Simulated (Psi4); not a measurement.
# C2H5Si (SMILES C=C[SiH2]): UTPSSh/aug-cc-pVDZ

Aim: the vertical doublet–quartet gap of C2H5Si at UTPSSh/aug-cc-pVDZ, from 2 runs. 

The results are computed with Psi4 1.11.

2 further runs of the same task are left out: 1 that didn't finish, 1 set aside as unsound or not needed.

## (1) The structure to begin with

C2H5Si has 8 atoms, charge 0, and is taken as a doublet. As SMILES, `C=C[SiH2]`. Geometry: relaxed at PBE0-D4/def2-TZVP.

Bond lengths: C1–C2 1.338 Å, C2–Si3 1.837 Å, C1–H4 1.086 Å, C1–H5 1.086 Å, C2–H6 1.089 Å, Si3–H7 1.487 Å, Si3–H8 1.487 Å. Angles: C1–C2–Si3 124.1°, C1–C2–H6 118.0°, Si3–C2–H6 117.8°, C2–C1–H4 121.8°, C2–C1–H5 122.0°, C2–Si3–H7 112.1°, C2–Si3–H8 113.3°, H4–C1–H5 116.2°, H7–Si3–H8 112.2°.

## (2) Energy and gradient at UTPSSh/aug-cc-pVDZ

job.py

```python
import psi4

psi4.set_memory('1600 MB')
psi4.set_num_threads(1)
psi4.core.set_output_file('psi4.out', False)

geom = psi4.geometry("""
0 2
C     -0.408600     0.930200    -0.877900
C     -0.357700     0.348900     0.326600
Si     0.886400    -0.913500     0.807600
H      0.266200     0.644900    -1.679900
H     -1.129000     1.708400    -1.111700
H     -1.056700     0.689200     1.089200
H      1.531500    -1.544100    -0.375100
H      0.360000    -1.921200     1.765400
units angstrom
symmetry c1
no_reorient
no_com
""")

options = {'basis': 'aug-cc-pVDZ', 'reference': 'uks', 'puream': True, 'e_convergence': 1e-09, 'd_convergence': 1e-08, 'scf_type': 'pk', 'dft_radial_points': 99, 'dft_spherical_points': 590, 'maxiter': 200}
psi4.set_options(options)

result, w = psi4.gradient('tpssh', return_wfn=True)
print('gradient / Eh bohr^-1')
print(result.np.round(6))
print(f'energy = {w.energy():.10f} Eh')
```

Command:

```
python job.py
```

psi4.out, cut to the lines that bear on the results:

```text
[...]
  Running in c1 symmetry.
[...]
  Nuclear repulsion =   90.643212233150905
[...]
  Multiplicity = 2
[...]
  Nalpha       = 16
  Nbeta        = 15
[...]
    Number of basis functions: 118
[...]
   @UKS iter   1:  -368.05470529240205   -3.92268e-02   8.16241e-03 ADIIS/DIIS
[...]
   @UKS iter  15:  -368.66937912051151   -9.49285e-12   7.66272e-09 DIIS
[...]
   @S^2 Observed:                7.611925611E-01
[...]
    Orbital Energies [Eh]
    ---------------------
    Alpha Occupied:
       1A    -66.008415     2A    -10.140011     3A    -10.127960
       4A     -5.226294     5A     -3.577629     6A     -3.572691
       7A     -3.572437     8A     -0.755586     9A     -0.580167
      10A     -0.502921    11A     -0.443295    12A     -0.394810
      13A     -0.339748    14A     -0.316627    15A     -0.290649
      16A     -0.192840
    Alpha Virtual:
      17A     -0.031572    18A     -0.005474    19A      0.009033
      20A      0.013236    21A      0.019810    22A      0.032429
      23A      0.033548    24A      0.044703    25A      0.055849
[...]
  @UKS Final Energy:  -368.66937912051151
   => Energetics <=
    Nuclear Repulsion Energy =             90.6432122331509049
    One-Electron Energy =                -686.0540447222431339
    Two-Electron Energy =                 257.1105717133160624
    DFT Exchange-Correlation Energy =     -30.3691183447354192
    Empirical Dispersion Energy =           0.0000000000000000
    VV10 Nonlocal Energy =                  0.0000000000000000
    Total Energy =                       -368.6693791205115076
[...]
 Multipole Moments:
 ------------------------------------------------------------------------------------
     Multipole            Electronic (a.u.)      Nuclear  (a.u.)        Total (a.u.)
 ------------------------------------------------------------------------------------
 L = 1.  Multiply by 2.5417464519 to convert [e a0] to [Debye]
 Dipole X            :        -14.8896787           14.7092502           -0.1804285
 Dipole Y            :         10.6529175          -10.4637915            0.1891260
 Dipole Z            :        -14.6484728           14.5253799           -0.1230930
 Magnitude           :                                                    0.2889204
[...]
  -Total Gradient:
     Atom            X                  Y                   Z
    ------   -----------------  -----------------  -----------------
       1        0.000643842205    -0.005564803473     0.010765568645
       2        0.001436555012     0.003864449313    -0.009367138327
       3       -0.005707015437     0.002709431570    -0.003317650673
       4       -0.002654234921     0.000869578980     0.003686782135
       5        0.003097626887    -0.003471579319     0.001418446623
       6        0.003235554260    -0.001662304785    -0.003646380569
       7       -0.000962465744     0.001270023423     0.002042582715
       8        0.000910611995     0.001983261347    -0.001580417377
[...]
```

On the terminal:

```text
gradient / Eh bohr^-1
[[ 0.000644 -0.005565  0.010766]
 [ 0.001437  0.003864 -0.009367]
 [-0.005707  0.002709 -0.003318]
 [-0.002654  0.00087   0.003687]
 [ 0.003098 -0.003472  0.001418]
 [ 0.003236 -0.001662 -0.003646]
 [-0.000962  0.00127   0.002043]
 [ 0.000911  0.001983 -0.00158 ]]
energy = -368.6693791205 Eh
```

Run time: 5.3 min. Hardware: 1 thread of AMD EPYC 7R43 (Zen 3), shared host; peak memory 0.82 GiB.

## (3) The quartet, same level

calc.py

```python
import psi4

psi4.set_memory(1600000000)
psi4.set_num_threads(1)
psi4.set_output_file('c2h5si.out', False)

mol = psi4.geometry("""
0 4
C     -0.408600     0.930200    -0.877900
C     -0.357700     0.348900     0.326600
Si     0.886400    -0.913500     0.807600
H      0.266200     0.644900    -1.679900
H     -1.129000     1.708400    -1.111700
H     -1.056700     0.689200     1.089200
H      1.531500    -1.544100    -0.375100
H      0.360000    -1.921200     1.765400
symmetry c1
no_reorient
no_com
""")

options = {'basis': 'aug-cc-pVDZ', 'reference': 'uks', 'puream': True, 'e_convergence': 1e-09, 'd_convergence': 1e-08, 'scf_type': 'pk', 'dft_radial_points': 99, 'dft_spherical_points': 590, 'maxiter': 200}
psi4.set_options(options)

energy_value, wavefunction = psi4.gradient("tpssh", return_wfn=True)
print('gradient / Eh bohr^-1')
print(energy_value.np.round(6))
print(f'energy = {wavefunction.energy():.10f} Eh')
```

Command:

```
python calc.py
```

c2h5si.out, cut to the lines that bear on the results:

```text
[...]
  Running in c1 symmetry.
[...]
  Nuclear repulsion =   90.643212233150905
[...]
  Multiplicity = 4
[...]
  Nalpha       = 17
  Nbeta        = 14
[...]
    Number of basis functions: 118
[...]
   @UKS iter   1:  -367.66161875477360    3.53860e-01   8.91210e-03 ADIIS/DIIS
[...]
   @UKS iter  15:  -368.50058021512672   -5.74119e-12   4.57904e-09 DIIS
[...]
   @S^2 Observed:                3.759965439E+00
[...]
  @UKS Final Energy:  -368.50058021512672
   => Energetics <=
    Nuclear Repulsion Energy =             90.6432122331509049
    One-Electron Energy =                -685.6232001302918206
    Two-Electron Energy =                 256.9101838654870562
    DFT Exchange-Correlation Energy =     -30.4307761834728261
    Empirical Dispersion Energy =           0.0000000000000000
    VV10 Nonlocal Energy =                  0.0000000000000000
    Total Energy =                       -368.5005802151267176
[...]
 Multipole Moments:
 ------------------------------------------------------------------------------------
     Multipole            Electronic (a.u.)      Nuclear  (a.u.)        Total (a.u.)
 ------------------------------------------------------------------------------------
 L = 1.  Multiply by 2.5417464519 to convert [e a0] to [Debye]
 Dipole X            :        -15.0828716           14.7092502           -0.3736214
 Dipole Y            :         10.7396257          -10.4637915            0.2758342
 Dipole Z            :        -14.5976005           14.5253799           -0.0722207
 Magnitude           :                                                    0.4699928
[...]
  -Total Gradient:
     Atom            X                  Y                   Z
    ------   -----------------  -----------------  -----------------
       1        0.009014886447    -0.078792602676     0.167104087180
       2        0.007044891453     0.062863169704    -0.158835215750
       3       -0.026430764609     0.009132853201    -0.016573838988
       4       -0.000388018006     0.000168760458     0.004818836027
       5        0.000494514369    -0.004392205741     0.002555322021
       6        0.003840953490     0.002680150908    -0.003919947279
       7        0.001998320035     0.003124650746     0.005344246668
       8        0.004426496825     0.005213675118    -0.000491938703
[...]
```

Standard output:

```text
gradient / Eh bohr^-1
[[ 0.009015 -0.078793  0.167104]
 [ 0.007045  0.062863 -0.158835]
 [-0.026431  0.009133 -0.016574]
 [-0.000388  0.000169  0.004819]
 [ 0.000495 -0.004392  0.002555]
 [ 0.003841  0.00268  -0.00392 ]
 [ 0.001998  0.003125  0.005344]
 [ 0.004426  0.005214 -0.000492]]
energy = -368.5005802151 Eh
```

Wall time 5.8 min (1 thread of AMD EPYC 7R43 (Zen 3), shared host); peak memory 0.81 GiB.

## (4) Summary of results

Level: UTPSSh/aug-cc-pVDZ.

| quantity | value |
| --- | --- |
| doublet: total energy | -368.66938 Eh |
| doublet: dipole moment | 0.73 D |
| doublet: HOMO energy (highest over α and β) | -5.25 eV |
| doublet: LUMO energy (lowest over α and β) | -2.87 eV |
| doublet: ⟨S²⟩ | 0.761 |
| doublet: largest force on an atom | 0.624 eV/Å |
| quartet: total energy | -368.50058 Eh |
| quartet: dipole moment | 1.19 D |
| quartet: HOMO energy (highest over α and β) | -3.02 eV |
| quartet: ⟨S²⟩ | 3.760 |
| quartet: largest force on an atom | 9.511 eV/Å |
| vertical energy of the quartet above the doublet | 4.593 eV |

What this shows: At this shape the quartet lies 4.59 eV (443 kJ/mol) above the doublet. The largest force (doublet) is 0.62 eV/Å: the shape isn't a stationary point for this species at this level.
